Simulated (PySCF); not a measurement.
**C2H2F2O (SMILES FC1OC1F) at MP2/def2-SVP**

What is the vertical ionisation energy of C2H2F2O at MP2/def2-SVP? 

The calculation is run with PySCF 2.14.0.

**1. The structure to begin with**

C2H2F2O has 7 atoms, charge 0, and is taken as a singlet. As SMILES, `FC1OC1F`. Geometry: relaxed at PBE0-D4/def2-TZVP.

Bond lengths: F1–C2 1.341 Å, C2–O3 1.396 Å, C2–C4 1.451 Å, O3–C4 1.396 Å, C4–F5 1.341 Å, C2–H6 1.086 Å, C4–H7 1.086 Å. Some angles: F1–C2–O3 115.6°, F1–C2–C4 118.3°, O3–C2–C4 58.7°, C2–O3–C4 62.7°, C2–C4–O3 58.7°, C2–C4–F5 118.3°, O3–C4–F5 115.6°, F1–C2–H6 111.5°, O3–C2–H6 117.0°, C4–C2–H6 125.3°.

**2. The energy at MP2/def2-SVP**

The input, input.py:

```python
from pyscf import gto, mp

mol = gto.Mole()
mol.atom = '''
F     -1.664000     0.243600     0.558700
C     -0.421700    -0.262000     0.552400
O     -0.074300    -0.991300    -0.585800
C      0.527200     0.256600    -0.415700
F      0.116200     1.216500    -1.257500
H     -0.164000    -0.696100     1.514300
H      1.606300     0.271400    -0.291800
'''
mol.basis = 'def2-svp'
mol.max_memory = 1860
mol.spin = 0
mol.verbose = 4
mol.build()

hf = mol.RHF()
hf.conv_tol = 1e-10
hf.kernel()
if not hf.converged:
    hf = hf.newton().run(hf.mo_coeff, hf.mo_occ)

pt = mp.MP2(hf, frozen=5).run()
e_tot = pt.e_tot
print('E(%s) = %.9f' % ('MP2', e_tot))
```

The run is started by

```bash
OMP_NUM_THREADS=1 python input.py
```

Output:

```text
PySCF version 2.14.0

[INPUT] num. atoms = 7
[INPUT] num. electrons = 40
[INPUT] charge = 0
[INPUT] spin (= nelec alpha-beta = 2S) = 0
[INPUT] symmetry False subgroup None
[INPUT] Mole.unit = angstrom
[INPUT] Symbol           X                Y                Z      unit          X                Y                Z       unit  Magmom
[INPUT]  1 F     -1.664000000000   0.243600000000   0.558700000000 AA   -3.144504271276   0.460337283944   1.055789985794 Bohr   0.0
[INPUT]  2 C     -0.421700000000  -0.262000000000   0.552400000000 AA   -0.796897506729  -0.495108244636   1.043884711210 Bohr   0.0
[INPUT]  3 O     -0.074300000000  -0.991300000000  -0.585800000000 AA   -0.140406651055  -1.873285507281  -1.107001563770 Bohr   0.0
[INPUT]  4 C      0.527200000000   0.256600000000  -0.415700000000 AA    0.996263612871   0.484903723563  -0.785559149982 Bohr   0.0
[INPUT]  5 F      0.116200000000   1.216500000000  -1.257500000000 AA    0.219586175674   2.298851830533  -2.376330601641 Bohr   0.0
[INPUT]  6 H     -0.164000000000  -0.696100000000   1.514300000000 AA   -0.309915084429  -1.315438355310   2.861612270429 Bohr   0.0
[INPUT]  7 H      1.606300000000   0.271400000000  -0.291800000000 AA    3.035467073889   0.512871670207  -0.551422083148 Bohr   0.0

nuclear repulsion = 185.007965386646
number of shells = 36
number of NR pGTOs = 134
number of NR cGTOs = 80
basis = def2-svp
ecp = {}

******** <class 'pyscf.scf.hf.RHF'> ********
method = RHF
initial guess = minao
damping factor = 0
level_shift factor = 0
DIIS = <class 'pyscf.scf.diis.CDIIS'>
diis_start_cycle = 1
diis_space = 8
diis_damp = 0
SCF conv_tol = 1e-10
SCF conv_tol_grad = None
SCF max_cycles = 50
direct_scf = True
direct_scf_tol = 1e-13
Set gradient conv threshold to 1e-05
Initial guess from minao.
init E= -351.329210072695
  HOMO = -0.288486559396418  LUMO = 0.180204954730124  gap/eV = 12.75375
cycle= 1 E= -350.129452786135  delta_E=  1.2  |g|= 0.903  |ddm|= 2.65
  HOMO = -0.495686830965876  LUMO = 0.136903307939153  gap/eV = 17.21365
cycle= 2 E= -350.246781589294  delta_E= -0.117  |g|= 0.552  |ddm|= 0.964
  HOMO = -0.484869329384533  LUMO = 0.177655160679351  gap/eV = 18.02821
cycle= 3 E= -350.300783140532  delta_E= -0.054  |g|= 0.0657  |ddm|= 0.407
  HOMO = -0.472937505519004  LUMO = 0.183780124222181  gap/eV = 17.87020
cycle= 4 E= -350.302159556374  delta_E= -0.00138  |g|= 0.0214  |ddm|= 0.085
  HOMO = -0.478588694677409  LUMO = 0.183705575955938  gap/eV = 18.02195
cycle= 5 E= -350.302329272116  delta_E= -0.00017  |g|= 0.00703  |ddm|= 0.0312
  HOMO = -0.478238391350158  LUMO = 0.183660598817224  gap/eV = 18.01119
cycle= 6 E= -350.30234907649  delta_E= -1.98e-05  |g|= 0.00281  |ddm|= 0.0111
  HOMO = -0.478034435896913  LUMO = 0.183720770177548  gap/eV = 18.00728
cycle= 7 E= -350.302352897742  delta_E= -3.82e-06  |g|= 0.000619  |ddm|= 0.00502
  HOMO = -0.478084731708224  LUMO = 0.183781906359854  gap/eV = 18.01031
cycle= 8 E= -350.302353100477  delta_E= -2.03e-07  |g|= 0.000113  |ddm|= 0.00122
  HOMO = -0.478075771210043  LUMO = 0.183788400083513  gap/eV = 18.01024
cycle= 9 E= -350.302353107762  delta_E= -7.28e-09  |g|= 2.24e-05  |ddm|= 0.00024
  HOMO = -0.478076021362701  LUMO = 0.183788324999136  gap/eV = 18.01025
cycle= 10 E= -350.302353108061  delta_E= -2.99e-10  |g|= 5.96e-06  |ddm|= 5.14e-05
  HOMO = -0.478076662452583  LUMO = 0.183787902707871  gap/eV = 18.01025
cycle= 11 E= -350.302353108085  delta_E= -2.38e-11  |g|= 1.06e-06  |ddm|= 1.61e-05
  HOMO = -0.478076526977468  LUMO = 0.183787966302742  gap/eV = 18.01025
Extra cycle  E= -350.302353108088  delta_E= -2.61e-12  |g|= 4.93e-07  |ddm|= 1.57e-06
converged SCF energy = -350.302353108088

******** <class 'pyscf.mp.mp2.RMP2'> ********
nocc = 15, nmo = 75
frozen orbitals 5
E(RMP2) = -351.113108281629  E_corr = -0.810755173540738
E(SCS-RMP2) = -351.086517540665  E_corr = -0.784164432576958
E_corr(same-spin) = -0.217778971929148
E_corr(oppo-spin) = -0.592976201611591
E(MP2) = -351.113108282
```

It took 1.6 s on 1 thread of Arm Neoverse V1, shared host; peak memory 0.18 GiB.

**3. The doublet cation, same level**

The input, calc.py:

```python
from pyscf import gto, scf, mp

molecule = gto.M(
    atom='''
F     -3.144504     0.460337     1.055790
C     -0.796898    -0.495108     1.043885
O     -0.140407    -1.873286    -1.107002
C      0.996264     0.484904    -0.785559
F      0.219586     2.298852    -2.376331
H     -0.309915    -1.315438     2.861612
H      3.035467     0.512872    -0.551422
''',
    basis='def2-svp',
    verbose=4,
    spin=1,
    charge=1,
    unit='bohr',
    max_memory=1860,
)

mf = scf.UHF(molecule)
mf.conv_tol = 1e-10
mf.kernel()
if not mf.converged:
    mf = mf.newton().run(mf.mo_coeff, mf.mo_occ)

pt = mp.MP2(mf, frozen=5).run()
energy = pt.e_tot
print('E(%s) = %.9f' % ('MP2', energy))
```

The run is started by

```bash
OMP_NUM_THREADS=1 python calc.py
```

Output:

```text
PySCF version 2.14.0

[INPUT] num. atoms = 7
[INPUT] num. electrons = 39
[INPUT] charge = 1
[INPUT] spin (= nelec alpha-beta = 2S) = 1
[INPUT] symmetry False subgroup None
[INPUT] Mole.unit = bohr
[INPUT] Symbol           X                Y                Z      unit          X                Y                Z       unit  Magmom
[INPUT]  1 F     -1.663999856447   0.243599849743   0.558700007517 AA   -3.144504000000   0.460337000000   1.055790000000 Bohr   0.0
[INPUT]  2 C     -0.421700261028  -0.261999870544   0.552400152821 AA   -0.796898000000  -0.495108000000   1.043885000000 Bohr   0.0
[INPUT]  3 O     -0.074300184654  -0.991300260735  -0.585800230843 AA   -0.140407000000  -1.873286000000  -1.107002000000 Bohr   0.0
[INPUT]  4 C      0.527200204860   0.256600146284  -0.415699920633 AA    0.996264000000   0.484904000000  -0.785559000000 Bohr   0.0
[INPUT]  5 F      0.116199907037   1.216500089678  -1.257500210803 AA    0.219586000000   2.298852000000  -2.376331000000 Bohr   0.0
[INPUT]  6 H     -0.163999955322  -0.696099811978   1.514299856895 AA   -0.309915000000  -1.315438000000   2.861612000000 Bohr   0.0
[INPUT]  7 H      1.606299960900   0.271400174519  -0.291799956000 AA    3.035467000000   0.512872000000  -0.551422000000 Bohr   0.0

nuclear repulsion = 185.007948572697
number of shells = 36
number of NR pGTOs = 134
number of NR cGTOs = 80
basis = def2-svp
ecp = {}

******** <class 'pyscf.scf.uhf.UHF'> ********
method = UHF
initial guess = minao
damping factor = 0
level_shift factor = 0
DIIS = <class 'pyscf.scf.diis.CDIIS'>
diis_start_cycle = 1
diis_space = 8
diis_damp = 0
SCF conv_tol = 1e-10
SCF conv_tol_grad = None
SCF max_cycles = 50
direct_scf = True
direct_scf_tol = 1e-13
number electrons alpha = 20  beta = 19
Set gradient conv threshold to 1e-05
init E= -351.329208314856
[... the frontier-level lines of each cycle are left out ...]

cycle= 1 E= -349.56576537075  delta_E= 1.76  |g|=  0.8  |ddm|= 1.86
cycle= 2 E= -349.751171981781  delta_E= -0.185  |g|= 0.566  |ddm|= 0.936
cycle= 3 E= -349.867269246065  delta_E= -0.116  |g|= 0.0771  |ddm|= 0.403
cycle= 4 E= -349.871748510431  delta_E= -0.00448  |g|= 0.0322  |ddm|= 0.086
cycle= 5 E= -349.873567689647  delta_E= -0.00182  |g|= 0.0181  |ddm|= 0.0571
cycle= 6 E= -349.874652885642  delta_E= -0.00109  |g|= 0.014  |ddm|= 0.0477
cycle= 7 E= -349.875223065939  delta_E= -0.00057  |g|= 0.00887  |ddm|= 0.0371
cycle= 8 E= -349.87565756717  delta_E= -0.000435  |g|= 0.0047  |ddm|= 0.0494
cycle= 9 E= -349.875759130102  delta_E= -0.000102  |g|= 0.00308  |ddm|= 0.0219
cycle= 10 E= -349.875807010909  delta_E= -4.79e-05  |g|= 0.00278  |ddm|= 0.011
[... cycles 11 to 40 left out ...]
cycle= 41 E= -349.875586038392  delta_E= 0.000143  |g|= 0.0128  |ddm|= 0.0238
cycle= 42 E= -349.875548035219  delta_E= 3.8e-05  |g|= 0.0131  |ddm|= 0.00713
cycle= 43 E= -349.875909670699  delta_E= -0.000362  |g|= 0.00798  |ddm|= 0.0674
cycle= 44 E= -349.876399779085  delta_E= -0.00049  |g|= 0.00399  |ddm|= 0.126
cycle= 45 E= -349.87621644479  delta_E= 0.000183  |g|= 0.00417  |ddm|= 0.0497
cycle= 46 E= -349.875495006617  delta_E= 0.000721  |g|= 0.0134  |ddm|= 0.152
cycle= 47 E= -349.875931683856  delta_E= -0.000437  |g|= 0.00727  |ddm|= 0.0801
cycle= 48 E= -349.875996753527  delta_E= -6.51e-05  |g|= 0.00666  |ddm|= 0.0159
cycle= 49 E= -349.87603383366  delta_E= -3.71e-05  |g|= 0.00657  |ddm|= 0.0101
cycle= 50 E= -349.875704061422  delta_E= 0.00033  |g|= 0.00998  |ddm|= 0.0737
SCF not converged.
SCF energy = -349.875704061422 after 50 cycles  <S^2> = 0.76917832  2S+1 = 2.0190872

******** <class 'pyscf.soscf.newton_ah.SecondOrderUHF'> ********
method = SecondOrderUHF
initial guess = minao
damping factor = 0
level_shift factor = 0
DIIS = <class 'pyscf.scf.diis.CDIIS'>
diis_start_cycle = 1
diis_space = 8
diis_damp = 0
SCF conv_tol = 1e-10
SCF conv_tol_grad = None
SCF max_cycles = 50
direct_scf = True
direct_scf_tol = 1e-13
number electrons alpha = 20  beta = 19
******** <class 'pyscf.scf.uhf.UHF'> Newton solver flags ********
SCF tol = 1e-10
conv_tol_grad = None
max. SCF cycles = 50
direct_scf = True
direct_scf_tol = 1e-13
max_cycle_inner = 12
max_stepsize = 0.05
ah_start_tol = 1e+09
ah_level_shift = 0
ah_conv_tol = 1e-12
ah_lindep = 1e-14
ah_start_cycle = 1
ah_max_cycle = 40
ah_grad_trust_region = 2.5
kf_interval = 4
kf_trust_region = 5
canonicalization = True
Set conv_tol_grad to 1e-05
Initial guess E= -349.875704061422  |g|= 0.00998465
macro= 0  E= -349.876923387076  delta_E= -0.00121933  |g|= 0.00716866  3 KF 12 JK
macro= 1  E= -349.881694548362  delta_E= -0.00477116  |g|= 0.0742933  3 KF 22 JK
macro= 2  E= -349.882870070456  delta_E= -0.00117552  |g|= 0.033245  3 KF 15 JK
macro= 3  E= -349.888416238618  delta_E= -0.00554617  |g|= 0.00165345  4 KF 13 JK
macro= 4  E= -349.888417939863  delta_E= -1.70125e-06  |g|= 1.06494e-05  3 KF 13 JK
macro= 5  E= -349.888417939862  delta_E= 1.02318e-12  |g|= 3.51573e-06  1 KF 2 JK
Canonicalize SCF orbitals
macro X = 6  E=-349.888417939862  |g|= 3.51573e-06  total 18 KF 84 JK
converged SCF energy = -349.888417939862  <S^2> = 0.76170312  2S+1 = 2.0116691

******** <class 'pyscf.mp.ump2.UMP2'> ********
nocc = (np.int64(15), np.int64(14)), nmo = (75, 75)
frozen orbitals 5
E(UMP2) = -350.65140509397  E_corr = -0.762987154108464
E(SCS-UMP2) = -350.628421369963  E_corr = -0.740003430100772
E_corr(same-spin) = -0.202593640187752
E_corr(oppo-spin) = -0.560393513920712
E(MP2) = -350.651405094
```

It took 9 s on 1 thread of Arm Neoverse V1, shared host; peak memory 0.2 GiB.

**4. Outcome**

At MP2/def2-SVP, 5 core orbitals frozen:

| quantity | value |
| --- | --- |
| singlet C2H2F2O: total energy | -351.11311 Eh |
| singlet C2H2F2O: dipole moment (Hartree–Fock density) | 3.36 D |
| singlet C2H2F2O: HOMO energy (Hartree–Fock orbitals) | -13.01 eV |
| singlet C2H2F2O: LUMO energy (Hartree–Fock orbitals) | 5.00 eV |
| singlet C2H2F2O: HOMO–LUMO gap (Hartree–Fock orbitals) | 18.01 eV |
| singlet C2H2F2O: correlation energy (5 core orbitals frozen) | -810.8 mEh |
| doublet cation: total energy | -350.65141 Eh |
| doublet cation: HOMO energy (Hartree–Fock orbitals) (highest over α and β) | -21.45 eV |
| doublet cation: LUMO energy (Hartree–Fock orbitals) (lowest over α and β) | -8.66 eV |
| doublet cation: correlation energy (5 core orbitals frozen) | -763.0 mEh |
| doublet cation: ⟨S²⟩ of the reference determinant | 0.762 |
| vertical ionisation energy (to the doublet cation) | 12.564 eV |

**Reading.** Removing an electron at fixed nuclei costs 12.56 eV (1212 kJ/mol). Mulliken charges (singlet C2H2F2O) of the mean-field density run from -0.46 on O3 to +0.48 on C2; they depend strongly on the basis.
